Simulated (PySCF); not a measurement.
# HBS (hydrogen boron sulfide): levels of theory compared

We compute a comparison of 4 runs (BCCD(T)/STO-6G, CCSDT(Q)/STO-6G, CCSDTQ/STO-6G, QCISD(T)/STO-6G) of HBS (hydrogen boron sulfide). 

The results are computed with PySCF 2.14.0.

29 further runs of the same task are left out: 15 that didn't finish, 14 set aside as unsound or not needed.

### 1 Starting point

The species is HBS (3 atoms), meant as a singlet with charge 0. As SMILES, `B=S`. The shape is that of a GFN2-xTB optimisation.

Bond lengths: B1–S2 1.592 Å, B1–H3 1.144 Å. Angles: S2–B1–H3 179.9°.

### 2 The energy at BCCD(T)/STO-6G (run 1)

job.py

```python
from pyscf import gto, scf, cc
from pyscf.cc.bccd import bccd_kernel_

mol = gto.M(
    atom=[
    ('B', (-0.041030, -0.016100, 0.142540)),
    ('S', (0.395320, 0.146510, -1.379660)),
    ('H', (-0.354300, -0.130410, 1.237110)),
],
    verbose=4,
    max_memory=1860,
    basis='sto-6g',
    spin=0,
)

mf = scf.RHF(mol)
mf.conv_tol = 1e-10
mf.kernel()
if not mf.converged:
    mf = mf.newton().run(mf.mo_coeff, mf.mo_occ)

mycc = cc.CCSD(mf, frozen=6).run()
mycc = bccd_kernel_(mycc, diis=True)
e_t = mycc.ccsd_t()
energy = mycc.e_tot + e_t
print('E = %.10f Eh' % energy)
```

On the command line:

```bash
$ OMP_NUM_THREADS=1 python job.py
```

The program printed:

```text
PySCF version 2.14.0

[... 53 lines left out ...]
converged SCF energy = -421.365813211396
[... 12 lines left out ...]
Init t2, MP2 energy = -421.469862433016  E_corr(MP2) -0.104049221619697
[... 11 lines left out ...]
CCSD converged
[... 25 lines left out ...]
CCSD converged
[... 25 lines left out ...]
CCSD converged
[... 23 lines left out ...]
CCSD converged
[... 19 lines left out ...]
CCSD converged
[... 3 lines left out ...]
E = -421.4842294728 Eh
```

It took 1 s on 1 thread of Arm Neoverse V1, shared host; peak memory 0.1 GiB.

### 3 A single-point energy at CCSDT(Q)/STO-6G (run 2)

input.py

```python
from pyscf import gto, scf, cc

mol = gto.Mole()
mol.atom = '''
B     -0.077535    -0.030425     0.269362
S      0.747047     0.276864    -2.607180
H     -0.669530    -0.246439     2.337799
'''
mol.verbose = 3
mol.unit = 'bohr'
mol.spin = 0
mol.max_memory = 1860
mol.basis = 'sto-6g'
mol.charge = 0
mol.build()

mf = scf.RHF(mol)
mf.conv_tol = 1e-10
mf.kernel()
if not mf.converged:
    mf = mf.newton().run(mf.mo_coeff, mf.mo_occ)

mycc = cc.CCSDT(mf, frozen=6)
mycc.kernel()
e_bracket, e_q = mycc.ccsdt_q()
e_tot = mycc.e_tot + e_q
print('E(%s) = %.9f' % ('CCSDT(Q)', e_tot))
```

On the command line:

```bash
$ OMP_NUM_THREADS=1 python input.py
```

The program printed:

```text
converged SCF energy = -421.365813141999
_make_eris_incore_RCCSDT

WARN: A large `blksize` is being used, which may cause large memory consumption
      for storing contraction intermediates. If memory is sufficient, consider using
      `pyscf.cc.rccsdt_highm.RCCSDT` instead.

WARN: A large `blksize_oovv` is being used, which may cause large memory consumption
      for storing contraction intermediates. If memory is sufficient, consider using
      `pyscf.cc.rccsdt_highm.RCCSDT` instead.

WARN: A large `blksize_oooo` is being used, which may cause large memory consumption
      for storing contraction intermediates. If memory is sufficient, consider using
      `pyscf.cc.rccsdt_highm.RCCSDT` instead.

RCCSDT converged
E(RCCSDT) = -421.4857731147118   E_corr = -0.1199599727128336
E_corr(same-spin) = -0.0195890916320949
E_corr(oppo-spin) = -0.100370881080739
_make_eris_incore_RCCSDT
E(CCSDT(Q)) = -421.485080814
```

It took 1 s on 1 thread of Arm Neoverse V1, shared host; peak memory 0.1 GiB.

Run 3 isn't shown in full; the table further down has it.

### 4 The energy at QCISD(T)/STO-6G (run 4)

input.py

```python
from pyscf import gto, scf, cc

mol = gto.M(
    atom=[
    ('B', (-0.041030, -0.016100, 0.142540)),
    ('S', (0.395320, 0.146510, -1.379660)),
    ('H', (-0.354300, -0.130410, 1.237110)),
],
    verbose=3,
    max_memory=1860,
    charge=0,
    basis='sto-6g',
    spin=0,
)

mf = scf.RHF(mol)
mf.conv_tol = 1e-10
mf.kernel()
if not mf.converged:
    mf = mf.newton().run(mf.mo_coeff, mf.mo_occ)

mycc = cc.QCISD(mf, frozen=6)
mycc.kernel()
e_t = mycc.qcisd_t()
e_final = mycc.e_tot + e_t
print(f'total energy: {e_final:.8f} hartree')
```

On the command line:

```bash
$ OMP_NUM_THREADS=1 python input.py
```

The program printed:

```text
converged SCF energy = -421.365813211396
E(QCISD) = -421.4833291317789  E_corr = -0.1175159203830514
QCISD(T) correction = -0.00257100298650978
total energy: -421.48590013 hartree
```

It took 0.82 s on 1 thread of Arm Neoverse V1, shared host; peak memory 0.1 GiB.

### 5 The series

| run | level | energy (Eh) | correlation energy (mEh) | wall time |
| --- | --- | --- | --- | --- |
| 1 | BCCD(T)/STO-6G | -421.484229 | -118.4 | 1 s |
| 2 | CCSDT(Q)/STO-6G | -421.485081 | -119.3 | 1 s |
| 3 | CCSDTQ/STO-6G | -421.485046 | -119.2 | 3.6 s |
| 4 | QCISD(T)/STO-6G | -421.485900 | -120.1 | 0.82 s |

### 6 Summary of results

| quantity | value |
| --- | --- |
| run 4: total energy | -421.48590 Eh |
| run 4: dipole moment (Hartree–Fock density) | 0.92 D |
| run 4: HOMO energy (Hartree–Fock orbitals) | -8.02 eV |
| run 4: LUMO energy (Hartree–Fock orbitals) | 7.71 eV |
| run 4: HOMO–LUMO gap (Hartree–Fock orbitals) | 15.73 eV |
| run 4: correlation energy (6 core orbitals frozen) | -120.1 mEh |
| run 4: (T) correction | -2.57 mEh |
| run 4: T1 diagnostic | 0.033 |

What this shows: In run 4 the T1 diagnostic is large, so a single reference may not serve. In runs 1, 2, 3, 4 the basis is minimal, so the values are rough. All runs together took 6.5 s, the longest 3.6 s.
